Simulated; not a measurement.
**Spinel ZnGa2O4**

Level of theory: r²SCAN+SOC (PAW).

Run with plane-wave cutoff 560 eV, 8×8×8 k mesh, Fermi–Dirac smearing 0.01 eV, PAW data made under PBE.

Cell (measured lattice):

Space group Fd-3m, origin choice 1 (No. 227); a = b = c = 8.3358 Å, α = β = γ = 90.00°

| atom | site | symmetry | x | y | z |
|---|---|---|---|---|---|
| Zn | 8b | -43m | 0.5000 | 0.5000 | 0.5000 |
| Ga | 16c | .-3m | 0.1250 | 0.1250 | 0.1250 |
| O | 32e | .3m | 0.3637 | 0.3637 | 0.3637 |
(The calculation used a cell of 14 atoms; values per cell refer to that cell.)

- band gap = 3.21 eV (indirect)
- smallest direct gap on the k points sampled = 3.38 eV

Note: cell and atoms aren't relaxed at this level (largest force component 0.08 eV/Å, pressure -0.8 GPa).

Static lattice: no zero-point or thermal effects.
